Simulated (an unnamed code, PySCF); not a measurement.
System: C₂H₂Cl₄, net charge 0, singlet state. SMILES: ClC(C(Cl)Cl)Cl
Geometry from a B3LYP-D3(BJ)/def2-TZVP (unnamed code) optimisation:
```xyz
8

C     -0.7598     0.0501     0.0707
C      0.7598    -0.0501    -0.0707
Cl     1.3415    -1.6121     0.5674
Cl     1.5548     1.2875     0.8032
Cl    -1.5548    -1.2875    -0.8032
Cl    -1.3415     1.6121    -0.5674
H     -1.0549    -0.0129     1.1125
H      1.0549     0.0129    -1.1125
```

Wanted: enthalpy of formation at 298 K, in kcal/mol. Conventions: spin-orbit terms left out; six Cartesian d functions in 6-31G* and its kin unless marked 5d; dispersion terms only where a functional's name holds one; UHF or UKS for open shells; non-relativistic. Ab initio and DFT rows: single points at B3LYP-D3(BJ) geometries (unnamed code), with unscaled harmonic terms from B3LYP/6-31G* (unnamed code) at its own minima, enthalpies of formation by atomisation with measured atoms.

| species | coefficient | E at M06-2X/6-31G* (5d) (PySCF), Eh | E at B3LYP/def2-TZVPD (unnamed code), Eh | H(298 K) - E, kcal/mol |
|---|---|---|---|---|
| ClC(Cl)C(Cl)Cl | +1 | -1918.01431 | -1918.34661 | 29.50 |
| C atom | -2 | -37.82757 | -37.85953 | - |
| Cl atom | -4 | -460.09600 | -460.16775 | - |
| H atom | -2 | -0.49667 | -0.50215 | - |

The atoms take no thermal term, since their enthalpies of formation at 0 K are used: the result is the sum of coefficient times E, plus the molecule's thermal term, plus number times (enthalpy of formation minus H(298) - H(0)) over the atoms. Measured values of the atoms (G2/97 table in ASE), kcal/mol:

| atom | number | enthalpy of formation of the gas at 0 K | H(298) - H(0) of the element's standard state |
|---|---|---|---|
| C | 2 | 169.98 | 0.25 |
| Cl | 4 | 28.59 | 1.10 |
| H | 2 | 51.63 | 1.01 |

Measured values: CRC Handbook, as tabulated in the package chemicals; they hold spin-orbit and core effects, anharmonicity and other conformers. For ClC(Cl)C(Cl)Cl (enthalpy of formation at 298 K) the tabulated value and RI-MP2/CBS(cc-pV(T+d)Z,cc-pV(Q+d)Z)+[CCSD(T)-MP2]/cc-pV(T+d)Z (unnamed code) part by 3.1 kcal/mol: another conformer or state, missing terms or a fault of the table's entry are possible.  Value to compare with, the measured value: -35.7 kcal/mol. 1 Eh = 627.5095 kcal/mol.

Problem. Compute it at each level from the table, and compare with the measured value.

Solution. 
- M06-2X/6-31G* (5d): the sum of coefficient times E is -0.98183 Eh, or -616.11 kcal/mol; the thermal terms add 29.50; the atoms' measured terms add 550.66. Result: -35.9 kcal/mol. Its error against the measured value is -0.2 kcal/mol.
- B3LYP/def2-TZVPD: the sum of coefficient times E is -0.95225 Eh, or -597.55 kcal/mol; the thermal terms add 29.50; the atoms' measured terms add 550.66. Result: -17.4 kcal/mol. Its error against the measured value is 18.3 kcal/mol.
